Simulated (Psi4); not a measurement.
# NO2F (nitryl fluoride): CAM-B3LYP/3-21G (sweep point 2)

Aim: the vertical singlet–triplet gap of NO2F (nitryl fluoride) at CAM-B3LYP/3-21G (sweep point 2), from 2 runs. 

The calculation is run with Psi4 1.11.

### Step 1. The structure to begin with

NO2F has 4 atoms, charge 0, and is taken as a singlet. As SMILES, `O=[N+]([O-])F`. Geometry: relaxed at PBE0-D4/def2-TZVP.

Bond lengths: O1–N2 1.170 Å, N2–O3 1.170 Å, N2–F4 1.442 Å. Angles: O1–N2–O3 135.6°, O1–N2–F4 112.2°, O3–N2–F4 112.2°.

### Step 2. A single-point energy at CAM-B3LYP/3-21G (sweep point 2)

File fno2.inp:

```
memory 1600 MB

molecule geom {
  0 1
  O      0.188290     0.469930     1.120250
  N      0.079720    -0.071800     0.089140
  O      0.476580    -1.068680    -0.376880
  F     -0.744590     0.670550    -0.832510
  symmetry c1
}

set puream true
set scf_type pk
set dft_radial_points 99
set dft_spherical_points 590

result, w = energy("cam-b3lyp/3-21G", return_wfn=True)
print_variables()
```

Launch:

```sh
$ psi4 -i fno2.inp -o fno2.out -n 1
```

fno2.out:

```text
[...]
  Running in c1 symmetry.
[...]
  Nuclear repulsion =  124.476506262533732
[...]
  Multiplicity = 1
[...]
  Nalpha       = 16
  Nbeta        = 16
[...]
    Number of basis functions: 36
[...]
   @RKS iter   1:  -302.80231683791726    1.27943e-01   2.27885e-02 ADIIS/DIIS
[...]
   @RKS iter   9:  -303.05838010921212   -9.52923e-10   9.41343e-07 DIIS
[...]
    Orbital Energies [Eh]
    ---------------------
    Doubly Occupied:
       1A    -24.667045     2A    -19.218456     3A    -19.217918
       4A    -14.675902     5A     -1.461285     6A     -1.283325
       7A     -1.272706     8A     -0.766490     9A     -0.713808
      10A     -0.681643    11A     -0.635284    12A     -0.500246
      13A     -0.478244    14A     -0.443341    15A     -0.430105
      16A     -0.411989
[...]
  @RKS Final Energy:  -303.05838010921212
   => Energetics <=
    Nuclear Repulsion Energy =            124.4765062625337322
    One-Electron Energy =                -663.8582836052964922
    Two-Electron Energy =                 261.7778786710166514
    DFT Exchange-Correlation Energy =     -25.4544814374659758
    Empirical Dispersion Energy =           0.0000000000000000
    VV10 Nonlocal Energy =                  0.0000000000000000
    Total Energy =                       -303.0583801092121234
[...]
 Multipole Moments:
 ------------------------------------------------------------------------------------
     Multipole            Electronic (a.u.)      Nuclear  (a.u.)        Total (a.u.)
 ------------------------------------------------------------------------------------
 L = 1.  Multiply by 2.5417464519 to convert [e a0] to [Debye]
 Dipole X            :         -0.6342459            0.6708565            0.0366106
 Dipole Y            :          0.5711716           -0.6041481           -0.0329766
 Dipole Z            :         -0.7091252            0.7500699            0.0409447
 Magnitude           :                                                    0.0640645
[...]
```

Wall time 6.6 s (1 thread of Intel Xeon at 2.70GHz, shared host); peak memory 0.4 GiB.

### Step 3. The triplet

File input.inp:

```
memory 1600 mb

molecule m {
  0 3
  O      0.188290     0.469930     1.120250
  N      0.079720    -0.071800     0.089140
  O      0.476580    -1.068680    -0.376880
  F     -0.744590     0.670550    -0.832510
  symmetry c1
}

set {
  reference uks
  puream true
  scf_type pk
  dft_radial_points 99
  dft_spherical_points 590
  maxiter 100
}

e, wfn = energy('cam-b3lyp/3-21G', return_wfn=True)
```

Launch:

```sh
$ psi4 input.inp input.out -n 1
```

input.out:

```text
[...]
  Running in c1 symmetry.
[...]
  Nuclear repulsion =  124.476506262533732
[...]
  Multiplicity = 3
[...]
  Nalpha       = 17
  Nbeta        = 15
[...]
    Number of basis functions: 36
[...]
   @UKS iter   1:  -302.78537368753507    1.44886e-01   1.42757e-02 ADIIS/DIIS
[...]
   @UKS iter  11:  -302.89382642881338   -8.47251e-10   5.15956e-07 DIIS
[...]
   @S^2 Observed:                2.023189162E+00
[...]
    Orbital Energies [Eh]
    ---------------------
    Alpha Occupied:
       1A    -24.661740     2A    -19.240527     3A    -19.240004
       4A    -14.580839     5A     -1.457389     6A     -1.293265
       7A     -1.266163     8A     -0.766427     9A     -0.715968
      10A     -0.704818    11A     -0.651603    12A     -0.521229
      13A     -0.486208    14A     -0.481374    15A     -0.471402
      16A     -0.458353    17A     -0.247123
    Alpha Virtual:
      18A      0.070335    19A      0.298797    20A      0.530930
      21A      1.016560    22A      1.048874    23A      1.109075
      24A      1.426665    25A      1.457184    26A      1.469880
[...]
  @UKS Final Energy:  -302.89382642881338
   => Energetics <=
    Nuclear Repulsion Energy =            124.4765062625337322
    One-Electron Energy =                -663.9798212842466683
    Two-Electron Energy =                 262.1085197602595827
    DFT Exchange-Correlation Energy =     -25.4990311673599912
    Empirical Dispersion Energy =           0.0000000000000000
    VV10 Nonlocal Energy =                  0.0000000000000000
    Total Energy =                       -302.8938264288133837
[...]
 Multipole Moments:
 ------------------------------------------------------------------------------------
     Multipole            Electronic (a.u.)      Nuclear  (a.u.)        Total (a.u.)
 ------------------------------------------------------------------------------------
 L = 1.  Multiply by 2.5417464519 to convert [e a0] to [Debye]
 Dipole X            :         -0.5961265            0.6708565            0.0747300
 Dipole Y            :          0.5368537           -0.6041481           -0.0672944
 Dipole Z            :         -0.6665171            0.7500699            0.0835529
 Magnitude           :                                                    0.1307448
[...]
```

Run time: 9.3 s. Hardware: 1 thread of Intel Xeon at 2.70GHz, shared host; peak memory 0.4 GiB.

### Step 4. Results

At CAM-B3LYP/3-21G (sweep point 2):

| quantity | value |
| --- | --- |
| singlet: total energy | -303.05838 Eh |
| singlet: dipole moment | 0.16 D |
| singlet: HOMO energy | -11.21 eV |
| singlet: LUMO energy | -0.84 eV |
| singlet: HOMO–LUMO gap | 10.37 eV |
| triplet: total energy | -302.89383 Eh |
| triplet: dipole moment | 0.33 D |
| triplet: HOMO energy (highest over α and β) | -6.72 eV |
| triplet: LUMO energy (lowest over α and β) | -5.29 eV |
| triplet: ⟨S²⟩ | 2.023 |
| vertical energy of the triplet above the singlet | 4.478 eV |

At this shape the triplet lies 4.48 eV (432 kJ/mol) above the singlet.
